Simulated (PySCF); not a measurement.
Values are calculated unless marked as measured or tabulated.
A vibrational averaging run on methyl propiolate, C₄H₄O₂, SMILES C#CC(=O)OC. A sound run at B3LYP/pcSseg-1 gave B0 = 9461, 2411, 1944 MHz, harmonic ZPE 15609 cm⁻¹, lowest mode 129 cm⁻¹ and averaged shieldings 98.36, 99.86, 17.81, -145.62, 109.35, 119.76, 28.58, 27.03, 27.01, 27.25 ppm.

Input of the run in question:

```
{"job": {"xc": "B3LYP", "basis": "pcSseg-1", "grid": 2, "temperatures": [250, 400], "delta": 2.0, "kind": "iso"}, "charge": 0, "multiplicity": 1}
C     -0.300662     0.443775     1.694065
C      0.189026     0.499708     0.598936
C      0.825271     0.626077    -0.697863
O      1.686626     1.432034    -0.954179
O      0.328720    -0.269721    -1.568330
C      0.895238    -0.230146    -2.892793
H     -0.736083     0.393006     2.665745
H      0.725661     0.748057    -3.350869
H      1.969863    -0.427926    -2.853532
H      0.377628    -1.012549    -3.447718
```

Command: OMP_NUM_THREADS=1 python ens_run.py task.json out

Output:

```
parent
  Be/MHz 9572.168 2419.932 1955.546
  B0/MHz 9450.636 2410.25 1943.39
  ZPE/cm-1 15609.3
  <sigma>(0 K)/ppm 98.115 100.083 17.741 -146.288 108.561 118.854 28.491 26.935 26.934 27.153
2H at atom 6
  Be/MHz 9495.463 2277.529 1858.571
  B0/MHz 9373.785 2269.396 1847.748
  ZPE/cm-1 14972.5
  <sigma>(0 K)/ppm 98.654 100.415 17.723 -146.221 108.596 118.880 28.696 26.936 26.935 27.154
```

What is doubtful here, and how much did it matter?

The setting at fault: displacement step far too large, higher-order terms enter. The isotope effects on the shieldings at 0 K read 539, 332, -18, 67, 34, 26, 204, 2, 2, 1 ppb against 416, 497, -17, 25, 14, 7, 151, 1, 0, 0 ppb in the sound run, and B0 − Be of the smallest constant -12.2 against -11.5 MHz.

Cost: the calculation behind this (10 atoms in its input) took 16 min (wall time) on one thread of Arm Neoverse V2, with a peak memory of 0.63 GiB. The host was shared with other jobs, which can slow a run.
